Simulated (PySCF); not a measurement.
Gas-phase reaction: 2 Al(CH3)2OH → 2 AlO + 4 H2 + C4H6 (butadiene)

Energies from PySCF, thermal terms from the rigid-rotor harmonic-oscillator model, ideal gas at 1 bar. † marks an energy on the PBE0/def2-TZVP geometry and frequencies; other levels use their own. Open shells (unrestricted): AlO (multiplicity 2); the rest are closed-shell singlets. B3LYP is the form with VWN-RPA correlation. Methyl groups turn as free rotors in Al(CH3)2OH. Al(CH3)2OH: computed as isolated molecules; such fragments, hydroxides, amides, oligomers or adducts are transient or little studied in the gas. The harmonic model lacks anharmonicity and excited electronic states, which grow with temperature; levels with a mode under 35 cm⁻¹ are left out. Internal rotation in C4H6 (butadiene) is treated as a harmonic vibration of one conformer, which makes the entropy rough.

```json
[
 {"level": "B3LYP/def2-TZVP†", "ΔE electronic, kJ": "1019", "ΔH°(298 K), kJ": "943", "ΔS°(298 K), J/K": "545", "ΔG°(1200 K), kJ": "274"},
 {"level": "BLYP/def2-TZVP†", "ΔE electronic, kJ": "913", "ΔH°(298 K), kJ": "836", "ΔS°(298 K), J/K": "545", "ΔG°(1200 K), kJ": "168"},
 {"level": "M06-2X/def2-TZVP†", "ΔE electronic, kJ": "1120", "ΔH°(298 K), kJ": "1044", "ΔS°(298 K), J/K": "545", "ΔG°(1200 K), kJ": "376"},
 {"level": "PBE/def2-SVP", "ΔE electronic, kJ": "1048", "ΔH°(298 K), kJ": "973", "ΔS°(298 K), J/K": "544", "ΔG°(1200 K), kJ": "307"},
 {"level": "PBE/def2-TZVP†", "ΔE electronic, kJ": "1012", "ΔH°(298 K), kJ": "936", "ΔS°(298 K), J/K": "545", "ΔG°(1200 K), kJ": "268"},
 {"level": "PBE0/def2-QZVP†", "ΔE electronic, kJ": "1124", "ΔH°(298 K), kJ": "1047", "ΔS°(298 K), J/K": "545", "ΔG°(1200 K), kJ": "379"},
 {"level": "PBE0/def2-SVP†", "ΔE electronic, kJ": "1159", "ΔH°(298 K), kJ": "1083", "ΔS°(298 K), J/K": "545", "ΔG°(1200 K), kJ": "415"},
 {"level": "PBE0/def2-TZVP", "ΔE electronic, kJ": "1113", "ΔH°(298 K), kJ": "1037", "ΔS°(298 K), J/K": "545", "ΔG°(1200 K), kJ": "369"},
 {"level": "r2SCAN/def2-TZVP†", "ΔE electronic, kJ": "1075", "ΔH°(298 K), kJ": "998", "ΔS°(298 K), J/K": "545", "ΔG°(1200 K), kJ": "330"},
 {"level": "LDA/def2-TZVP†", "ΔE electronic, kJ": "1169", "ΔH°(298 K), kJ": "1092", "ΔS°(298 K), J/K": "545", "ΔG°(1200 K), kJ": "424"},
 {"level": "ωB97X-V/def2-TZVP†", "ΔE electronic, kJ": "1145", "ΔH°(298 K), kJ": "1069", "ΔS°(298 K), J/K": "545", "ΔG°(1200 K), kJ": "400"}
]
```
ΔH° is lowest at BLYP/def2-TZVP† and highest at LDA/def2-TZVP†. No reference value is set beside these.
